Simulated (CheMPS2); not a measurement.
# SiH4O (silanol) at DMRG/STO-6G

Aim: the vertical singlet–triplet gap of SiH4O (silanol) at DMRG/STO-6G, from 2 runs. 

The results are computed with CheMPS2 1.8.12.

2 further runs of the same task are left out: 2 that didn't finish.

**1. Starting point**

The species is SiH4O (6 atoms), meant as a singlet with charge 0. As SMILES, `O[SiH3]`. The coordinates come from a PBE0-D4/def2-TZVP relaxation.

Bond lengths: O1–Si2 1.648 Å, O1–H3 0.957 Å, Si2–H4 1.489 Å, Si2–H5 1.481 Å, Si2–H6 1.489 Å. Angles: O1–Si2–H4 111.7°, O1–Si2–H5 105.9°, O1–Si2–H6 111.7°, Si2–O1–H3 117.9°, H4–Si2–H5 109.9°, H4–Si2–H6 107.9°, H5–Si2–H6 109.9°.

**2. A single-point energy at DMRG/STO-6G**

The input, prepare.py:

```python
from pyscf import ao2mo, cc, dft, gto, mcscf, mp, scf
from pyscf.tools import fcidump

mol = gto.M(atom="""
O      1.20318862    -1.94698483     0.79179525
Si    -0.06746322     0.65479010    -0.35337879
H      0.13058008    -3.07874180     1.70963522
H     -2.13217799     0.08636048    -2.17847628
H      2.00405456     2.01236935    -1.65464419
H     -1.13818204     2.27220669     1.68506879
""", basis="sto-6g", unit="bohr", verbose=3, max_memory=2000)
print("basis functions                = %d" % (mol.nao))
mf = scf.RHF(mol)
mf.conv_tol = 1e-10
mf.max_cycle = 200
mf.kernel()
if not mf.converged:
    mf = mf.newton().run(mf.mo_coeff, mf.mo_occ)
print("E(HF)                          = %.10f" % (mf.e_tot))
# single-reference ladder for comparison
ref = mf
pt = mp.MP2(ref, frozen=6).run()
mycc = cc.CCSD(ref, frozen=6)
mycc.max_cycle = 150
mycc.kernel()
print(f"E(MP2)                         = {pt.e_tot:.10f}")
if mycc.converged:
    print("CCSD total energy              = %.10f" % (mycc.e_tot))
    print(f"CCSD(T) total energy           = {mycc.e_tot + mycc.ccsd_t():.10f}")
    print(f"T1 diagnostic                  = {mycc.get_t1_diagnostic():.4f}")
# a few density functionals on the same geometry and basis
ks = dft.RKS(mol, xc="lda,vwn5").set(conv_tol=1e-9, verbose=3).run()
if ks.converged:
    print("E(SVWN5)                       = %.8f" % (ks.e_tot))
ks = dft.RKS(mol, xc="bhandhlyp").set(conv_tol=1e-9, verbose=3).run()
if ks.converged:
    print("E(BHLYP)                       = %.8f" % (ks.e_tot))
ks = dft.RKS(mol, xc="m062x").set(conv_tol=1e-9, verbose=3).run()
if ks.converged:
    print("E(M06-2X)                      = %.8f" % (ks.e_tot))
ks = dft.RKS(mol, xc="revpbe").set(conv_tol=1e-9, verbose=3).run()
if ks.converged:
    print(f"E(revPBE)                      = {ks.e_tot:.8f}")
ks = dft.RKS(mol, xc="blyp").set(conv_tol=1e-9, verbose=3).run()
if ks.converged:
    print("E(BLYP)                        = %.8f" % (ks.e_tot))
# rotate to MP2 natural orbitals
occ_no, mo = mcscf.addons.make_natural_orbitals(mp.MP2(mf, frozen=6).run())
mf.mo_coeff = mo
# write the integrals of the correlated orbitals
cas = mcscf.CASCI(mf, 12, 14)
h1, ecore = cas.get_h1eff()
fcidump.from_integrals("FCIDUMP", h1, cas.get_h2eff(), 12, 14, nuc=ecore, ms=0)
# FCI check
ci = mcscf.CASCI(mf, 12, (7, 7))
ci.fix_spin_(ss=0)
ci.fcisolver.conv_tol = 1e-10
ci.fcisolver.max_cycle = 200
ci.kernel()
print(f"exact diagonalisation          = {ci.e_tot:.10f}")
```

The input, chemps2.input:

```
FCIDUMP = FCIDUMP
GROUP = 0
MULTIPLICITY = 1
NELECTRONS = 14
IRREP = 0
EXCITATION = 0
SWEEP_STATES = 75, 100, 100
SWEEP_ENERGY_CONV = 1e-04, 1e-04, 1e-06
SWEEP_MAX_SWEEPS = 4, 3, 6
SWEEP_NOISE_PREFAC = 0.05, 0.005, 0.0
SWEEP_DVDSON_RTOL = 3e-05, 3e-05, 3e-06
NOCC = 0
NACT = 12
NVIR = 0
MOLCAS_FIEDLER = FALSE
PRINT_CORR = TRUE
TMP_FOLDER = .
```

Command:

```sh
$ python prepare.py && chemps2 --file=chemps2.input
```

What it wrote:

```text
$ python prepare.py
basis functions                = 18
converged SCF energy = -364.772672947294
E(HF)                          = -364.7726729473
E(RMP2) = -364.847638199381  E_corr = -0.0749652520870009
E(SCS-RMP2) = -364.85706472559  E_corr = -0.0843917782956004
E(CCSD) = -364.8754015472629  E_corr = -0.102728599968434
E(MP2)                         = -364.8476381994
CCSD total energy              = -364.8754015473
CCSD(T) correction = -0.00144848176430237
CCSD(T) total energy           = -364.8768500290
T1 diagnostic                  = 0.0086
converged SCF energy = -363.914879854704
E(SVWN5)                       = -363.91487985
converged SCF energy = -365.689457189148
E(BHLYP)                       = -365.68945719
converged SCF energy = -365.653355267771
E(M06-2X)                      = -365.65335527
converged SCF energy = -365.638339023656
E(revPBE)                      = -365.63833902
converged SCF energy = -365.659963120671
E(BLYP)                        = -365.65996312
E(RMP2) = -364.847638199381  E_corr = -0.0749652520870009
E(SCS-RMP2) = -364.85706472559  E_corr = -0.0843917782956004
CASCI E = -364.877215510033  E(CI) = -42.6488924800049  S^2 = 0.0000000
exact diagonalisation          = -364.8772155100

$ chemps2 --file=chemps2.input

Running chemps2 version 1.8.12 () with the following options:

   FCIDUMP            = FCIDUMP
   GROUP              = c1
   MULTIPLICITY       = 1
   NELECTRONS         = 14
   IRREP              = A
   EXCITATION         = 0
   SWEEP_STATES       = [ 75 ; 100 ; 100 ]
   SWEEP_ENERGY_CONV  = [ 0.0001 ; 0.0001 ; 1e-06 ]
   SWEEP_MAX_SWEEPS   = [ 4 ; 3 ; 6 ]
   SWEEP_NOISE_PREFAC = [ 0.05 ; 0.005 ; 0 ]
   SWEEP_DVDSON_RTOL  = [ 3e-05 ; 3e-05 ; 3e-06 ]
   NOCC               = [ 0 ]
   NACT               = [ 12 ]
   NVIR               = [ 0 ]
   MOLCAS_2RDM        =
   MOLCAS_3RDM        =
   MOLCAS_F4RDM       =
   MOLCAS_FOCK        =
   MOLCAS_FIEDLER     = FALSE
   MOLCAS_MPS         = FALSE
   MOLCAS_STATE_AVG   = FALSE
   PRINT_CORR         = TRUE
   TMP_FOLDER         = .

CheMPS2::Hamiltonian : Reading FCIDUMP file FCIDUMP
CheMPS2::Hamiltonian : Finished reading FCIDUMP file FCIDUMP

   CheMPS2: a spin-adapted implementation of DMRG for ab initio quantum chemistry

   Stats: nIt(DAVIDSON) = 11
Energy at sites (10, 11) is -361.183969696929
   Stats: nIt(DAVIDSON) = 17
Energy at sites (9, 10) is -362.148968723687
   Stats: nIt(DAVIDSON) = 18
Energy at sites (8, 9) is -363.590879799421
   Stats: nIt(DAVIDSON) = 9
Energy at sites (7, 8) is -364.791291863013
   Stats: nIt(DAVIDSON) = 6
Energy at sites (6, 7) is -364.792521701047
   Stats: nIt(DAVIDSON) = 6
Energy at sites (5, 6) is -364.797066093399
   Stats: nIt(DAVIDSON) = 7
Energy at sites (4, 5) is -364.805207640871
   Stats: nIt(DAVIDSON) = 7
Energy at sites (3, 4) is -364.807696500559
   Stats: nIt(DAVIDSON) = 3
Energy at sites (2, 3) is -364.807693329114
   Stats: nIt(DAVIDSON) = 1
Energy at sites (1, 2) is -364.807693329114
******************************************************************
***  Information on left sweep 0 of instruction 0:
***     Elapsed wall time        = 2.584172 seconds
***     Minimum energy           = -364.807696500559
***     Maximum discarded weight = 0
******************************************************************
   Stats: nIt(DAVIDSON) = 1
Energy at sites (0, 1) is -364.807693329114
   Stats: nIt(DAVIDSON) = 1
Energy at sites (1, 2) is -364.807693329114
   Stats: nIt(DAVIDSON) = 1
Energy at sites (2, 3) is -364.807693329114
   Stats: nIt(DAVIDSON) = 4
Energy at sites (3, 4) is -364.807696500517
   Stats: nIt(DAVIDSON) = 7
Energy at sites (4, 5) is -364.810862780481
   Stats: nIt(DAVIDSON) = 9
Energy at sites (5, 6) is -364.818583062139
   Stats: nIt(DAVIDSON) = 11
Energy at sites (6, 7) is -364.852589123861
   Stats: nIt(DAVIDSON) = 8
Energy at sites (7, 8) is -364.871320250828
   Stats: nIt(DAVIDSON) = 2
Energy at sites (8, 9) is -364.871320116924
   Stats: nIt(DAVIDSON) = 1
Energy at sites (9, 10) is -364.871320116924
******************************************************************
***  Information on right sweep 0 of instruction 0:
***     Elapsed wall time        = 1.84515 seconds
***     Minimum energy           = -364.871320250828
***     Maximum discarded weight = 1.9157109341305e-05
***     Energy difference with respect to previous leftright sweep = 364.871320116924
******************************************************************
[... 10 site updates ...]
******************************************************************
***  Information on left sweep 1 of instruction 0:
***     Elapsed wall time        = 1.064757 seconds
***     Minimum energy           = -364.876250958392
***     Maximum discarded weight = 0.000108144030211977
******************************************************************
[... 10 site updates ...]
******************************************************************
***  Information on right sweep 1 of instruction 0:
***     Elapsed wall time        = 0.625536 seconds
***     Minimum energy           = -364.876717506688
***     Maximum discarded weight = 0.000135132988011946
***     Energy difference with respect to previous leftright sweep = 0.00498667351740778
******************************************************************
[... 10 site updates ...]
******************************************************************
***  Information on left sweep 2 of instruction 0:
***     Elapsed wall time        = 0.594422 seconds
***     Minimum energy           = -364.876702850065
***     Maximum discarded weight = 0.000131351264327316
******************************************************************
[... 10 site updates ...]
******************************************************************
***  Information on right sweep 2 of instruction 0:
***     Elapsed wall time        = 0.633146 seconds
***     Minimum energy           = -364.876709204133
***     Maximum discarded weight = 0.000131965779564956
***     Energy difference with respect to previous leftright sweep = 5.70895963392104e-07
******************************************************************
***  Information on completed instruction 0:
***     The reduced virtual dimension DSU(2)               = 75
***     The total number of reduced MPS variables          = 12811
***     Minimum energy encountered during all instructions = -364.876717506688
***     Minimum energy encountered during the last sweep   = -364.876709204133
***     Maximum discarded weight during the last sweep     = 0.000131965779564956
******************************************************************
[... 10 site updates ...]
******************************************************************
***  Information on left sweep 0 of instruction 1:
***     Elapsed wall time        = 0.885394 seconds
***     Minimum energy           = -364.876755620852
***     Maximum discarded weight = 3.38029719605008e-05
******************************************************************
[... 10 site updates ...]
******************************************************************
***  Information on right sweep 0 of instruction 1:
***     Elapsed wall time        = 0.934138 seconds
***     Minimum energy           = -364.876921018607
***     Maximum discarded weight = 5.0594985386426e-05
***     Energy difference with respect to previous leftright sweep = 0.000452205286819662
******************************************************************
[... 10 site updates ...]
******************************************************************
***  Information on left sweep 1 of instruction 1:
***     Elapsed wall time        = 0.907282 seconds
***     Minimum energy           = -364.87693682006
***     Maximum discarded weight = 5.22695311072297e-05
******************************************************************
[... 10 site updates ...]
******************************************************************
***  Information on right sweep 1 of instruction 1:
***     Elapsed wall time        = 0.906801 seconds
***     Minimum energy           = -364.876947105425
***     Maximum discarded weight = 5.27875011312459e-05
***     Energy difference with respect to previous leftright sweep = 9.23869703228775e-06
******************************************************************
***  Information on completed instruction 1:
***     The reduced virtual dimension DSU(2)               = 100
***     The total number of reduced MPS variables          = 19709
***     Minimum energy encountered during all instructions = -364.876947105425
***     Minimum energy encountered during the last sweep   = -364.876947105425
***     Maximum discarded weight during the last sweep     = 5.27875011312459e-05
******************************************************************
[... 10 site updates ...]
******************************************************************
***  Information on left sweep 0 of instruction 2:
***     Elapsed wall time        = 1.427482 seconds
***     Minimum energy           = -364.876946940241
***     Maximum discarded weight = 5.26668285252178e-05
******************************************************************
[... 10 site updates ...]
******************************************************************
***  Information on right sweep 0 of instruction 2:
***     Elapsed wall time        = 1.376498 seconds
***     Minimum energy           = -364.876947696147
***     Maximum discarded weight = 5.27974299780402e-05
***     Energy difference with respect to previous leftright sweep = 3.74821354398591e-07
******************************************************************
***  Information on completed instruction 2:
***     The reduced virtual dimension DSU(2)               = 100
***     The total number of reduced MPS variables          = 19709
***     Minimum energy encountered during all instructions = -364.876947696147
***     Minimum energy encountered during the last sweep   = -364.876947696147
***     Maximum discarded weight during the last sweep     = 5.27974299780402e-05
******************************************************************
********************************************
***  2-RDM and Correlations calculation  ***
********************************************
   N(N-1)                     = 182
   Double trace of DMRG 2-RDM = 182
   Econst + 0.5 * trace(2DM-A * Ham) = -364.87676803835
   NOON of irrep A = [ 1.99771532020504 , 1.99448247383398 , 1.9846518190347 , 1.97653118902452 , 1.97173411662251 , 1.96954752337461 , 1.96949672181278 , 0.037207631777154 , 0.0263311017299485 , 0.0263049130860944 , 0.0251846414018755 , 0.0208125480967965 ].
   Single-orbital entropies (Hamiltonian index order is used!) = [ 0.0154931752782012 , 0.0379594276808074 , 0.08561889024943 , 0.120884789916673 , 0.125348256796374 , 0.140464424071154 , 0.128478936356416 , 0.161444690673703 , 0.0987752044400152 , 0.126600815034726 , 0.113523599903216 , 0.113119404877343 ].
   Idistance(0) = 0.924810367557051
   Idistance(1) = 3.76839556723514
   Idistance(2) = 20.1849878704467
***************************************************
***  Timing information 2-RDM and Correlations  ***
***************************************************
***     Elapsed wall time        = 0.430547 seconds
***************************************************
--------------------------------------------------------
Spin correlation function = 4 * ( < S_i^z S_j^z > - < S_i^z > * < S_j^z > )
Hamiltonian index order is used!

   Columns 1 to 8

    0.001226   -0.000064   -0.000110   -0.000054   -0.000043   -0.000130   -0.000085   -0.000039
   -0.000064    0.004382   -0.000119   -0.000134   -0.000125   -0.000196   -0.000475    0.000250
   -0.000110   -0.000119    0.011318   -0.002460   -0.003989   -0.002173   -0.001708   -0.001686
   -0.000054   -0.000134   -0.002460    0.015479   -0.001222   -0.006742   -0.003066    0.000161
   -0.000043   -0.000125   -0.003989   -0.001222    0.011857   -0.004887   -0.001087    0.000535
   -0.000130   -0.000196   -0.002173   -0.006742   -0.004887    0.020075   -0.003963   -0.000638
[... 4 lines of this table left out ...]
   -0.000141    0.000098   -0.000003   -0.000245   -0.000041   -0.000577   -0.000559   -0.004137
   -0.000442    0.000070    0.000410   -0.000564   -0.000328    0.000295   -0.000852   -0.005139

   Columns 9 to 12

   -0.000104   -0.000015   -0.000141   -0.000442
    0.000165   -0.003852    0.000098    0.000070
    0.000046    0.000474   -0.000003    0.000410
   -0.001074   -0.000079   -0.000245   -0.000564
    0.000010   -0.000680   -0.000041   -0.000328
   -0.001182    0.000118   -0.000577    0.000295
[... 4 lines of this table left out ...]
   -0.000441   -0.001325    0.011657   -0.004285
   -0.000964   -0.004022   -0.004285    0.015820

--------------------------------------------------------
Spin-flip correlation function = < S_i^+ S_j^- > + < S_i^- S_j^+ >
Hamiltonian index order is used!

   Columns 1 to 8

    0.001226   -0.000064   -0.000110   -0.000054   -0.000043   -0.000130   -0.000085   -0.000039
   -0.000064    0.004382   -0.000119   -0.000134   -0.000125   -0.000196   -0.000475    0.000250
   -0.000110   -0.000119    0.011318   -0.002460   -0.003989   -0.002173   -0.001708   -0.001686
   -0.000054   -0.000134   -0.002460    0.015479   -0.001222   -0.006742   -0.003066    0.000161
   -0.000043   -0.000125   -0.003989   -0.001222    0.011857   -0.004887   -0.001087    0.000535
   -0.000130   -0.000196   -0.002173   -0.006742   -0.004887    0.020075   -0.003963   -0.000638
[... 4 lines of this table left out ...]
   -0.000141    0.000098   -0.000003   -0.000245   -0.000041   -0.000577   -0.000559   -0.004137
   -0.000442    0.000070    0.000410   -0.000564   -0.000328    0.000295   -0.000852   -0.005139

   Columns 9 to 12

   -0.000104   -0.000015   -0.000141   -0.000442
    0.000165   -0.003852    0.000098    0.000070
    0.000046    0.000474   -0.000003    0.000410
   -0.001074   -0.000079   -0.000245   -0.000564
    0.000010   -0.000680   -0.000041   -0.000328
   -0.001182    0.000118   -0.000577    0.000295
[... 4 lines of this table left out ...]
   -0.000441   -0.001325    0.011657   -0.004285
   -0.000964   -0.004022   -0.004285    0.015820

--------------------------------------------------------
Density correlation function = < n_i n_j > - < n_i > * < n_j >
Hamiltonian index order is used!

   Columns 1 to 8

    0.003700    0.000139    0.000117    0.000104    0.000033    0.000155    0.000413   -0.001097
    0.000139    0.007689    0.000188    0.000365    0.000046    0.000507    0.002309   -0.002823
    0.000117    0.000188    0.019977    0.002534    0.004007    0.002182    0.001834   -0.011217
    0.000104    0.000365    0.002534    0.034002    0.001255    0.006734    0.004091   -0.006809
    0.000033    0.000046    0.004007    0.001255    0.048223    0.004943    0.001154   -0.017368
    0.000155    0.000507    0.002182    0.006734    0.004943    0.036873    0.004961   -0.011757
[... 4 lines of this table left out ...]
   -0.000502   -0.000700   -0.007301   -0.018767   -0.003201   -0.010054   -0.009837    0.004167
   -0.000691   -0.000939   -0.005550   -0.008718   -0.010710   -0.010121   -0.006416    0.005428

   Columns 9 to 12

   -0.002172   -0.000200   -0.000502   -0.000691
   -0.001943   -0.004837   -0.000700   -0.000939
   -0.000601   -0.006169   -0.007301   -0.005550
   -0.012700   -0.002092   -0.018767   -0.008718
   -0.000481   -0.027901   -0.003201   -0.010710
   -0.017418   -0.007005   -0.010054   -0.010121
[... 4 lines of this table left out ...]
    0.000799    0.001734    0.039261    0.004403
    0.001332    0.004309    0.004403    0.027674

--------------------------------------------------------
Singlet diradical correlation function = < d_i,up d_j,down > + < d_i,down d_j,up > - < d_i,up > * < d_j,down > - < d_i,down > * < d_j,up >
Hamiltonian index order is used!

   Columns 1 to 8

   -0.000001    0.000103    0.000116    0.000084    0.000045    0.000150    0.000255    0.000262
    0.000103   -0.000010    0.000159    0.000255    0.000111    0.000362    0.001342    0.000787
    0.000116    0.000159   -0.000064    0.002471    0.003981    0.002161    0.001760    0.004414
    0.000084    0.000255    0.002471   -0.000120    0.001252    0.006666    0.003515    0.001924
    0.000045    0.000111    0.003981    0.001252   -0.000070    0.004877    0.001148    0.002760
    0.000150    0.000362    0.002161    0.006666    0.004877   -0.000201    0.004400    0.003440
[... 4 lines of this table left out ...]
    0.000207    0.000242    0.001423    0.001834    0.000620    0.002419    0.001916    0.004140
    0.000505    0.000196    0.001540    0.002283    0.002083    0.003154    0.001911    0.005226

   Columns 9 to 12

    0.000279    0.000101    0.000207    0.000505
    0.000242    0.004008    0.000242    0.000196
    0.000163    0.001838    0.001423    0.001540
    0.001713    0.000861    0.001834    0.002283
    0.000152    0.006100    0.000620    0.002083
    0.001740    0.002632    0.002419    0.003154
[... 4 lines of this table left out ...]
    0.000634    0.001536   -0.000068    0.004313
    0.001149    0.004124    0.004313   -0.000125

--------------------------------------------------------
Two-orbital mutual information = 0.5 * ( s1(i) + s1(j) - s2(i,j) ) * ( 1 - delta(i,j) )
Hamiltonian index order is used!

   Columns 1 to 8

    0           0.000274    0.000278    0.000185    0.000046    0.000375    0.001158    0.001431
    0.000274    0           0.000258    0.000460    0.000304    0.000857    0.003942    0.003196
    0.000278    0.000258    0           0.005389    0.009822    0.004470    0.004432    0.016864
    0.000185    0.000460    0.005389    0           0.001713    0.016377    0.006993    0.006171
    0.000046    0.000304    0.009822    0.001713    0           0.010157    0.001495    0.019798
    0.000375    0.000857    0.004470    0.016377    0.010157    0           0.008572    0.012394
[... 4 lines of this table left out ...]
    0.000626    0.000597    0.008156    0.021116    0.002024    0.010488    0.009366    0.008979
    0.001078    0.000677    0.007040    0.008988    0.011098    0.012687    0.005915    0.010796

   Columns 9 to 12

    0.003371    0.000169    0.000626    0.001078
    0.002533    0.013693    0.000597    0.000677
    0.000343    0.008047    0.008156    0.007040
    0.012324    0.001437    0.021116    0.008988
    0.000192    0.049122    0.002024    0.011098
    0.017737    0.007804    0.010488    0.012687
[... 4 lines of this table left out ...]
    0.001058    0.002336    0           0.011692
    0.002763    0.008550    0.011692    0

--------------------------------------------------------
```

It took 35 s on 1 thread of Intel Xeon Platinum 8259CL at 2.50GHz (Skylake/Cascade Lake), shared host; peak memory 0.27 GiB.

(Part 1 of 2 ends here.)
